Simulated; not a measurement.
Geometry (Å), basis def2-TZVP:
```xyz
2

O      0.00000     0.00000    -0.60213
O      0.00000     0.00000     0.60213
```

Output of a run of the program:

```
Functional definition: PBE0
integrals: 0.01 GiB planned
302 factors; their error is unknown
mean field: 0.13 GiB planned
mean field evaluation 1: about -4087.7149 eV, gradient 1.1e1 eV
mean field evaluation 2: about -4087.9917 eV, gradient 6.0e0 eV
mean field evaluation 4: about -4088.0949 eV, gradient 3.2e-1 eV
mean field evaluation 8: about -4088.1134 eV, gradient 6.4e-4 eV
mean field -4088.11338877 eV, -150.2353960144 hartree, gradient 1.8e-6 eV, S^2 2.009641; 0 other end points of the search recorded, 0 dependent functions left out
the calculation of the forces begins
reference -4088.11339963 eV, -150.2353964137 hartree; 9, 7 occupied and 53, 55 virtual orbitals, 302 factors
relax step   1: F+E_penalty+E_count = -4088.11338877 eV  Δ(F+E_penalty+E_count) = +0.000e0 eV  max|allowed force component| = 9.501e-1 eV/Å  Δτ_max = 0.0000 Å  (27 SCF iters, accepted)
these checks for a lower state are left out or cut short: starts, cluster_reference, orbital_swaps, neighbouring_geometries, increment
integrals: 0.01 GiB planned
302 factors; their error is unknown
mean field: 0.13 GiB planned
mean field evaluation 16: about -4088.0982 eV, gradient 7.9e-1 eV
mean field -4088.11868664 eV, -150.2355907077 hartree, gradient 2.3e-5 eV, S^2 2.009491; 0 other end points of the search recorded, 0 dependent functions left out
the calculation of the forces begins
reference -4088.11869750 eV, -150.2355911068 hartree; 9, 7 occupied and 53, 55 virtual orbitals, 302 factors
relax step   2: F+E_penalty+E_count = -4088.11868664 eV  Δ(F+E_penalty+E_count) = -5.298e-3 eV  max|allowed force component| = 1.902e-1 eV/Å  Δτ_max = 0.0046 Å  (29 SCF iters, accepted)
these checks for a lower state are left out or cut short: starts, cluster_reference, orbital_swaps, neighbouring_geometries, increment
integrals: 0.01 GiB planned
302 factors; their error is unknown
mean field: 0.13 GiB planned
mean field -4088.11889810 eV, -150.2355984787 hartree, gradient 2.4e-5 eV, S^2 2.009454; 0 other end points of the search recorded, 0 dependent functions left out
the calculation of the forces begins
reference -4088.11890896 eV, -150.2355988777 hartree; 9, 7 occupied and 53, 55 virtual orbitals, 302 factors
relax step   3: F+E_penalty+E_count = -4088.11889810 eV  Δ(F+E_penalty+E_count) = -2.115e-4 eV  max|allowed force component| = 5.604e-3 eV/Å  Δτ_max = 0.0011 Å  (30 SCF iters, accepted)
these checks for a lower state are left out or cut short: starts, cluster_reference, orbital_swaps, neighbouring_geometries, increment
integrals: 0.01 GiB planned
302 factors; their error is unknown
mean field: 0.13 GiB planned
mean field evaluation 32: about -4088.1003 eV, gradient 1.5e-1 eV
mean field -4088.11889828 eV, -150.2355984854 hartree, gradient 2.4e-5 eV, S^2 2.009455; 0 other end points of the search recorded, 0 dependent functions left out
the calculation of the forces begins
reference -4088.11890914 eV, -150.2355988844 hartree; 9, 7 occupied and 53, 55 virtual orbitals, 302 factors
relax step   4: F+E_penalty+E_count = -4088.11889828 eV  Δ(F+E_penalty+E_count) = -1.818e-7 eV  max|allowed force component| = 2.833e-5 eV/Å  Δτ_max = 0.0000 Å  (30 SCF iters, accepted)
integrals: 0.01 GiB planned
302 factors; their error is unknown
mean field: 0.13 GiB planned
mean field -4088.11889828 eV, -150.2355984854 hartree, gradient 2.4e-5 eV, S^2 2.009455; 1 other end points of the search recorded, 0 dependent functions left out
the calculation of the forces begins
reference -4088.11890914 eV, -150.2355988844 hartree; 9, 7 occupied and 53, 55 virtual orbitals, 302 factors
Total energy: -4088.11890914 eV, -150.2355988844 hartree
Atom 0 at    -0.000000    -0.000000    -0.596405 Å, force     0.000000    -0.000000     0.000028 eV/Å
Atom 1 at     0.000000     0.000000     0.596405 Å, force    -0.000000     0.000000    -0.000028 eV/Å
Dipole moment:     0.000000    -0.000000    -0.000000 e Å
```

Problem. Write an input that produces this run.

Solution. Several could match; the one computed here: 
Input:
```yaml
crystal:
  periodic: [false, false, false]
  atoms:
    - {symbol: O, position_ang: [-0.00000000, -0.00000000, -0.60212663]}
    - {symbol: O, position_ang: [0.00000000, 0.00000000, 0.60212663]}
basis:
  gaussian:
    orbitals: def2-TZVP
hamiltonian:
  xc: {name: PBE0}
magnetization: {spin_polarized: true, initial_magnetization: 2}
relax: {f_tol: 0.003, max_steps: 100}
```
